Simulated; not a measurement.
Predict the output of the script below (unnamed code through its Python package).

Contents of `h6nsi2.xyz`:
```text
9

N    -0.67870    0.78480   -1.49010
Si   -0.38000    0.82870    0.16370
Si    0.58240   -1.09670    0.95440
H    -1.41770    0.20720   -1.72970
H    -1.01680    1.74790   -1.82790
H     0.46340    2.04300    0.40420
H     1.96890   -1.33220    0.34260
H    -0.22880   -2.24690    0.68120
H     0.79580   -0.98200    2.48450
```

The script, `scan_h6nsi2.py`:
```python
"""Stretching a bond of H6NSi2, the rest held rigid."""

import dft as az
import numpy as np

SETTINGS = {
    "basis": "def2-SVP",
    "xc": "r2scan0",
}

h6nsi2 = az.Crystal.molecule_from_extxyz("h6nsi2.xyz")

symbols = [site.symbol for site in h6nsi2.cartesian_sites]
start = np.array([site.position_ang for site in h6nsi2.cartesian_sites])
axis = (start[8] - start[2]) / np.linalg.norm(start[8] - start[2])
moving = [8]
lengths, energies = [1.363, 1.425, 1.487, 1.549, 1.611, 1.673, 1.735, 1.828], []
for length in lengths:
    xyz = start.copy()
    xyz[moving] += (length - np.linalg.norm(start[8] - start[2])) * axis
    point = az.Crystal.molecule()
    for symbol, place in zip(symbols, xyz):
        point = point.atom(symbol, place.tolist())
    job = point.calculation()
    job = job.basis(gaussian=SETTINGS["basis"]).functional(SETTINGS["xc"])
    job = job.spin("collinear", total=1)
    r = job.run(threads=1).report
    energies.append(r["free_energy_ev"])
    print(f"r = {length:6.3f} A  E = {energies[-1]:.5f} eV  <S^2> = {abs(r['mean_field']['state']['spin_squared']):.3f}")

# quartic fit about the minimum
fit = np.polynomial.Polynomial.fit(lengths, np.array(energies) - min(energies), 4).convert()
roots = [r.real for r in fit.deriv().roots() if abs(r.imag) < 1e-9 and fit.deriv(2)(r.real) > 0]
r_e = min(roots, key=lambda r: abs(r - lengths[int(np.argmin(energies))]))
print(f"minimum of the fit at {r_e:.4f} A, force constant {fit.deriv(2)(r_e):.2f} eV/A^2")
```

```console
$ python scan_h6nsi2.py
r =  1.363 A  E = -17332.80796 eV  <S^2> = 0.755
r =  1.425 A  E = -17332.94356 eV  <S^2> = 0.755
r =  1.487 A  E = -17332.98607 eV  <S^2> = 0.755
r =  1.549 A  E = -17332.95720 eV  <S^2> = 0.755
r =  1.611 A  E = -17332.87414 eV  <S^2> = 0.755
r =  1.673 A  E = -17332.75040 eV  <S^2> = 0.755
r =  1.735 A  E = -17332.59655 eV  <S^2> = 0.755
r =  1.828 A  E = -17332.32681 eV  <S^2> = 0.755
minimum of the fit at 1.4904 A, force constant 18.34 eV/A^2
```

Reading the output:
- These settings explore the input space; basis and method may be short of convergence.
- The rest of the molecule is held rigid at a force-field or estimated start geometry, and the basis set is modest; single-reference methods fail as a bond breaks.
- Timing: 60 s on 1 thread of Arm Neoverse V1 (shared host), peak memory 0.3 GiB.
